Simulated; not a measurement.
A run for the program: R-r2SCAN/def2-TZVPPD on CH2O2 (SMILES O=CO) with ghost functions. Files ending in .json are basis or fitting sets from the Basis Set Exchange.

Input:
```yaml
crystal:
  periodic: [false, false, false]
  atoms:
    - {symbol: O, position_ang: [-0.20787262, -1.39422841, 2.45420746]}
    - {symbol: C, position_ang: [-0.22292026, -0.46165041, 3.21363219]}
    - {symbol: O, position_ang: [-0.10716088, 0.82343653, 2.87770469]}
    - {symbol: H, position_ang: [-0.33682177, -0.55660154, 4.30164396]}
    - {symbol: H, position_ang: [-0.00523154, 0.89421611, 1.90146979]}
basis:
  gaussian:
    orbitals: def2-TZVPPD.json
    ghost_atoms:
      - {symbol: S, position_ang: [0.17158978, 0.50636564, -0.42564313]}
      - {symbol: H, position_ang: [0.09049469, -0.71357678, 0.13820265]}
      - {symbol: H, position_ang: [-1.15546315, 0.57069981, -0.62406380]}
hamiltonian:
  xc: {name: r2SCAN}
scf: {lower_state_search: off}
```

The head of its log:

```
WARN dft: RAYON_NUM_THREADS=1 ignored (pool sized by the plan → 1); use --threads N
Functional definition: r2SCAN
these checks for a lower state are left out or cut short: stability, starts, cluster_reference, orbital_swaps, neighbouring_geometries, increment
integrals: 0.15 GiB planned
1079 factors; their error is unknown
mean field: 1.08 GiB planned
mean field evaluation 1: about -5158.1709 eV, gradient 5.8e1 eV
mean field evaluation 2: about -5145.8738 eV, gradient 9.9e1 eV
```

Question: Predict the final total energy.

Answer: -189.7533 hartree.
